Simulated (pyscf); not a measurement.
Thermochemistry of product channels of F–C•(F)–F (SMILES F[C](F)F) + HC≡CH (SMILES C#C) on the doublet surface, in eV, from ωB97M-D3(BJ)/def2-TZVP energies (ideal gas, 1 atm, RRHO with modes under 100 cm⁻¹ raised to 100, one conformer, R ln 2 for chiral ones without a mode under 150 cm⁻¹). Structures and frequencies: ωB97X-D3(BJ)/def2-SVP in PySCF.

```tsv
products	ΔE	ΔH(298 K)	ΔG(298 K)	ΔG(900 K)
•HC=CH–C(F)(F)–F (SMILES [CH]=CC(F)(F)F)	-1.51	-1.44	-1.00	-0.12
F–CH=CH–C•(F)–F (SMILES FC=C[C](F)F)	(withheld)	-1.86	-1.44	-0.62
```

### Question
What belongs in the gaps?

### Answer

- F–CH=CH–C•(F)–F (SMILES FC=C[C](F)F), ΔE: -1.95

The channel to •HC=CH–C(F)(F)–F turns unfavourable between 298 and 1200 K (ΔG from -1.00 eV to +0.30 eV).

These are energies of the channels, which say nothing of barriers.
